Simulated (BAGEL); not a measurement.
# SiH3O2 (SMILES [O][SiH2]O): ROHF/def2-TZVP (density fitting with qzvpp-jkfit)

Aim: the vertical doublet–quartet gap of SiH3O2 at ROHF/def2-TZVP (density fitting with qzvpp-jkfit), from 2 runs. 

Program for the calculation: BAGEL 1.2.2.

1 further run of the same task is left out (set aside as unsound or not needed). Runs told in other sessions of the task aren't counted.

## Step 1: Starting point

The species is SiH3O2 (6 atoms), meant as a doublet with charge 0. As SMILES, `[O][SiH2]O`. Geometry: relaxed at PBE0-D4/def2-TZVP. This is one conformer, not always the lowest.

Bond lengths: O1–Si2 1.647 Å, Si2–O3 1.632 Å, Si2–H4 1.494 Å, Si2–H5 1.479 Å, O3–H6 0.959 Å. Angles: O1–Si2–O3 117.2°, O1–Si2–H4 98.3°, O1–Si2–H5 110.2°, O3–Si2–H4 112.7°, O3–Si2–H5 105.0°, Si2–O3–H6 119.0°, H4–Si2–H5 113.8°.

## Step 2: A single-point energy at ROHF/def2-TZVP (density fitting with qzvpp-jkfit)

Input file calc.json:

```json
{ "bagel": [

{
  "title": "molecule",
  "basis": "def2-tzvp.json",
  "df_basis": "qzvpp-jkfit",
  "angstrom": "true",
  "geometry": [
    { "atom": "O", "xyz": [   -1.671900,   -0.490300,    0.111200 ] },
    { "atom": "Si", "xyz": [   -0.205500,    0.160400,   -0.263400 ] },
    { "atom": "O", "xyz": [    0.949700,    0.110200,    0.888500 ] },
    { "atom": "H", "xyz": [    0.117000,   -0.700300,   -1.441700 ] },
    { "atom": "H", "xyz": [   -0.353500,    1.594200,   -0.594000 ] },
    { "atom": "H", "xyz": [    1.206400,   -0.738300,    1.253100 ] }
  ]
},
{ "title": "rohf", "nopen": 1 },
{ "title": "print", "file": "orbitals.molden", "orbitals": "true" }

]}
```

The basis set def2-TZVP is read from a file made from the Basis Set Exchange's data (not shown).

Run with:

```sh
BAGEL_NUM_THREADS=1 BAGEL calc.json > calc.out
```

What it wrote:

```text
* using 1 threads per process

  ===============================================================
  ===============================================================

  *** Geometry ***

  { "atom" : "O", "xyz" : [     -3.159433,     -0.926533,      0.210138 ] },
  { "atom" : "Si", "xyz" : [     -0.388339,      0.303112,     -0.497754 ] },
  { "atom" : "O", "xyz" : [      1.794673,      0.208248,      1.679022 ] },
  { "atom" : "H", "xyz" : [      0.221098,     -1.323375,     -2.724418 ] },
  { "atom" : "H", "xyz" : [     -0.668018,      3.012601,     -1.122497 ] },
  { "atom" : "H", "xyz" : [      2.279766,     -1.395185,      2.368016 ] },

  Number of auxiliary basis functions:      336

  Since a DF basis is specified, we compute 2- and 3-index integrals:
    o Being stored without compression. Storage requirement is 0.037 GB

  Number of basis functions:      117
  Number of electrons      :       33

    * METHOD: MOLECULE                             0.14

  *** Open-shell HF ***

  === Nuclear Repulsion ===
   110.7352561262

      * DIIS with orbital gradients will be used.

  === ROHF iteration (def2-tzvp.json) ===
      0       -439.88045998          0.06308402           0.10
      1       -439.88502184          0.06711138           0.10
      2       -439.90706321          0.06282583           0.11
      3       -440.47518628          0.00867347           0.11
      4       -440.50213166          0.00528750           0.10
      5       -440.51565704          0.00256771           0.10
      6       -440.51953837          0.00105446           0.10
      7       -440.52056240          0.00032566           0.10
      8       -440.52049206          0.00016011           0.11
      9       -440.52055220          0.00012406           0.10
     10       -440.52058043          0.00010588           0.10
     11       -440.52062099          0.00008121           0.10
     12       -440.52064392          0.00006836           0.10
     13       -440.52065858          0.00006404           0.10
     14       -440.52066723          0.00006168           0.11
     15       -440.52068202          0.00005979           0.11
     16       -440.52071041          0.00005445           0.11
     17       -440.52073980          0.00004427           0.10
     18       -440.52076503          0.00003688           0.10
     19       -440.52077807          0.00002446           0.10
     20       -440.52078313          0.00002158           0.10
     21       -440.52078864          0.00001297           0.11
     22       -440.52078894          0.00001267           0.10
     23       -440.52079159          0.00000528           0.11
     24       -440.52079134          0.00000337           0.10
     25       -440.52079124          0.00000287           0.10
     26       -440.52079124          0.00000252           0.11
     27       -440.52079124          0.00000203           0.11
     28       -440.52079127          0.00000142           0.10
     29       -440.52079127          0.00000078           0.10
     30       -440.52079128          0.00000051           0.10
     31       -440.52079129          0.00000031           0.11
     32       -440.52079130          0.00000023           0.11
     33       -440.52079131          0.00000016           0.10
     34       -440.52079131          0.00000016           0.10
     35       -440.52079130          0.00000005           0.10
     36       -440.52079130          0.00000003           0.11
     37       -440.52079130          0.00000002           0.11
     38       -440.52079130          0.00000000           0.11
    * SCF iteration converged.

    * S^2 (ROHF) is 0.7500

    * Permanent dipole moment:
           (   -0.478487,     0.304603,    -0.009607) a.u.

    * METHOD: ROHF                                 4.20

    * METHOD: PRINT                                0.02

  ===============================================================
```

It took 4.8 s on 1 thread of Arm Neoverse V2, shared host; peak memory 0.11 GiB.

## Step 3: The quartet at the same level

Input file job.json:

```json
{ "bagel": [

{
  "title": "molecule",
  "basis": "def2-tzvp.json",
  "df_basis": "qzvpp-jkfit",
  "angstrom": true,
  "geometry": [
    { "atom": "O", "xyz": [      -1.671900,      -0.490300,       0.111200 ] },
    { "atom": "Si", "xyz": [      -0.205500,       0.160400,      -0.263400 ] },
    { "atom": "O", "xyz": [       0.949700,       0.110200,       0.888500 ] },
    { "atom": "H", "xyz": [       0.117000,      -0.700300,      -1.441700 ] },
    { "atom": "H", "xyz": [      -0.353500,       1.594200,      -0.594000 ] },
    { "atom": "H", "xyz": [       1.206400,      -0.738300,       1.253100 ] }
  ]
},

{
  "title": "rohf",
  "nopen": 3
},

{
  "title": "print",
  "file": "orbitals.molden",
  "orbitals": true
}

]}
```

The basis set def2-TZVP is read from a file made from the Basis Set Exchange's data (not shown).

Run with:

```sh
BAGEL_NUM_THREADS=1 BAGEL job.json > job.out
```

What it wrote:

```text
* using 1 threads per process

  ===============================================================
  ===============================================================

  *** Geometry ***

  { "atom" : "O", "xyz" : [     -3.159433,     -0.926533,      0.210138 ] },
  { "atom" : "Si", "xyz" : [     -0.388339,      0.303112,     -0.497754 ] },
  { "atom" : "O", "xyz" : [      1.794673,      0.208248,      1.679022 ] },
  { "atom" : "H", "xyz" : [      0.221098,     -1.323375,     -2.724418 ] },
  { "atom" : "H", "xyz" : [     -0.668018,      3.012601,     -1.122497 ] },
  { "atom" : "H", "xyz" : [      2.279766,     -1.395185,      2.368016 ] },

  Number of auxiliary basis functions:      336

  Since a DF basis is specified, we compute 2- and 3-index integrals:
    o Being stored without compression. Storage requirement is 0.037 GB

  Number of basis functions:      117
  Number of electrons      :       33

    * METHOD: MOLECULE                             0.13

  *** Open-shell HF ***

  === Nuclear Repulsion ===
   110.7352561262

      * DIIS with orbital gradients will be used.

  === ROHF iteration (def2-tzvp.json) ===
      0       -439.63669874          0.05542032           0.10
      1       -439.68633015          0.05769211           0.10
      2       -439.67408556          0.05641830           0.11
      3       -440.14122541          0.00924082           0.10
      4       -440.15952111          0.00457105           0.10
      5       -440.17489904          0.00288424           0.10
      6       -440.18613413          0.00174608           0.10
      7       -440.18962984          0.00170291           0.10
      8       -440.19239625          0.00130662           0.11
      9       -440.19633971          0.00113620           0.11
     10       -440.19898661          0.00098938           0.11
     11       -440.20031529          0.00107716           0.10
     12       -440.19978751          0.00092855           0.10
     13       -440.19911141          0.00067462           0.10
     14       -440.19911208          0.00049264           0.10
     15       -440.19947207          0.00031000           0.10
     16       -440.19951386          0.00021689           0.10
     17       -440.19967115          0.00016762           0.10
     18       -440.19972153          0.00013448           0.10
     19       -440.19976192          0.00011895           0.10
     20       -440.19977949          0.00010674           0.10
     21       -440.19979909          0.00009784           0.11
     22       -440.19980254          0.00009027           0.11
     23       -440.19981527          0.00009439           0.11
     24       -440.19982781          0.00008880           0.10
     25       -440.19983232          0.00007807           0.10
     26       -440.19982749          0.00006056           0.10
     27       -440.19983102          0.00004134           0.10
     28       -440.19982378          0.00002512           0.10
     29       -440.19981596          0.00001854           0.10
     30       -440.19981523          0.00001247           0.10
     31       -440.19981683          0.00000908           0.10
     32       -440.19981613          0.00000644           0.10
     33       -440.19981685          0.00000461           0.10
     34       -440.19981572          0.00000391           0.11
     35       -440.19981572          0.00000392           0.11
     36       -440.19981589          0.00000416           0.10
     37       -440.19981464          0.00000344           0.10
     38       -440.19981493          0.00000300           0.10
     39       -440.19981461          0.00000247           0.11
     40       -440.19981534          0.00000180           0.11
     41       -440.19981554          0.00000138           0.11
     42       -440.19981534          0.00000103           0.10
     43       -440.19981568          0.00000074           0.10
     44       -440.19981565          0.00000054           0.10
     45       -440.19981567          0.00000050           0.10
     46       -440.19981567          0.00000047           0.10
     47       -440.19981570          0.00000049           0.10
     48       -440.19981567          0.00000051           0.10
     49       -440.19981565          0.00000051           0.10
     50       -440.19981563          0.00000050           0.10
     51       -440.19981564          0.00000048           0.10
     52       -440.19981565          0.00000048           0.10
     53       -440.19981566          0.00000050           0.10
     54       -440.19981565          0.00000052           0.11
     55       -440.19981565          0.00000052           0.10
     56       -440.19981570          0.00000056           0.10
     57       -440.19981552          0.00000047           0.10
     58       -440.19981561          0.00000042           0.10
     59       -440.19981546          0.00000026           0.10
     60       -440.19981564          0.00000020           0.10
     61       -440.19981562          0.00000015           0.10
     62       -440.19981565          0.00000014           0.10
     63       -440.19981565          0.00000013           0.10
     64       -440.19981566          0.00000011           0.10
     65       -440.19981566          0.00000011           0.11
     66       -440.19981566          0.00000011           0.10
     67       -440.19981566          0.00000012           0.11
     68       -440.19981560          0.00000009           0.10
     69       -440.19981564          0.00000008           0.11
     70       -440.19981565          0.00000007           0.10
     71       -440.19981565          0.00000006           0.10
     72       -440.19981565          0.00000005           0.10
     73       -440.19981565          0.00000004           0.10
     74       -440.19981565          0.00000003           0.11
     75       -440.19981565          0.00000002           0.10
     76       -440.19981565          0.00000001           0.10
     77       -440.19981565          0.00000001           0.10
     78       -440.19981565          0.00000001           0.10
     79       -440.19981565          0.00000001           0.11
     80       -440.19981565          0.00000001           0.12
     81       -440.19981565          0.00000001           0.11
    * SCF iteration converged.

    * S^2 (ROHF) is 3.7500

    * Permanent dipole moment:
           (    0.277322,     0.137442,     0.470232) a.u.

    * METHOD: ROHF                                 8.64

    * METHOD: PRINT                                0.02

  ===============================================================
```

Run time: 9 s. Hardware: 1 thread of Arm Neoverse V2, shared host; peak memory 0.11 GiB.

## Step 4: What came out

Level: ROHF/def2-TZVP (density fitting with qzvpp-jkfit).

| quantity | value |
| --- | --- |
| doublet: total energy | -440.52079 Eh |
| doublet: dipole moment | 1.44 D |
| doublet: ⟨S²⟩ | 0.750 |
| quartet: total energy | -440.19982 Eh |
| quartet: dipole moment | 1.43 D |
| quartet: ⟨S²⟩ | 3.750 |
| vertical energy of the quartet above the doublet | 8.734 eV |

In words: At this shape the quartet lies 8.73 eV (843 kJ/mol) above the doublet.
